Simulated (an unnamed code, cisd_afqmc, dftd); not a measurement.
Reaction: C3H6 (SMILES C=CC) → C3H6 (SMILES C1CC1)
Each species at its own B3LYP-D3(BJ)/def2-TZVP minimum (unnamed code).

Quantity: isomerisation energy (enthalpy at 298 K, B3LYP-D3(BJ) rigid-rotor harmonic-oscillator terms), in kcal/mol. Radicals and triplets start from unrestricted determinants; spin-orbit coupling is neglected. Correlated methods leave the cores frozen. Rows without X2C or -DK are non-relativistic. AFQMC is phaseless with a CISD trial state; ± is one standard error, without the phaseless bias. Outlying blocks are dropped, and bars are widened where a walk drifts. Over all cases where full CI ran beside it in this data, AFQMC minus full CI had a median of +0.1 mEh and passed +0.4 mEh in a tenth of the cases. CBS(X,Y): correlation extrapolated as X^-3, Hartree-Fock from the larger set. A bracket is a step between two methods taken in the basis named. The functionals are non-relativistic, so their misses hold any scalar relativity. '+ core + X2C': CCSD(T) terms for core correlation (cc-pwCVTZ) and scalar relativity (cc-pVTZ-DK).

From measured enthalpies of formation at 298 K: 8.0 kcal/mol (Active Thermochemical Tables 1.112 (ions: stationary electron), as tabulated in the package chemicals). The calculations leave out spin-orbit terms.

| level | program | isomerisation energy (kcal/mol) | error against that value |
|---|---|---|---|
| HF/cc-pVQZ | unnamed code | 10.4 | 2.4 |
| PBE-D4/def2-TZVPD | unnamed code + dftd4 | 6.0 | -2.0 |
| r2SCAN-D4/def2-TZVPD | unnamed code + dftd4 | 6.3 | -1.7 |
| r2SCAN/def2-TZVPD | unnamed code | 6.3 | -1.7 |
| B3LYP-D3(BJ)/def2-TZVPD | unnamed code + dftd3 | 9.8 | 1.8 |
| B3LYP-D4/def2-TZVPD | unnamed code + dftd4 | 9.7 | 1.7 |
| PBE0-D3(BJ)/def2-TZVPD | unnamed code + dftd3 | 4.6 | -3.4 |
| CAM-B3LYP-D4/def2-TZVPD | unnamed code + dftd4 | 7.9 | -0.1 |
| wB97X-V/def2-TZVPD | unnamed code | 4.7 | -3.3 |
| CCSD(T)/CBS(cc-pVTZ,cc-pVQZ) | unnamed code | 8.2 | 0.2 |
| CCSD(T)/CBS(cc-pVTZ,cc-pVQZ) + core + X2C | unnamed code | 8.1 | 0.1 |
| CCSDT(Q)/cc-pVDZ | unnamed code | 9.1 | 1.1 |
| AFQMC/CISD/cc-pVDZ | cisd_afqmc | 8.5 ± 0.4 | 0.5 |
| CCSD(T)/CBS(cc-pVTZ,cc-pVQZ) + [CCSDT(Q) - CCSD(T)]/cc-pVDZ + core + X2C | unnamed code | 8.3 | 0.3 |
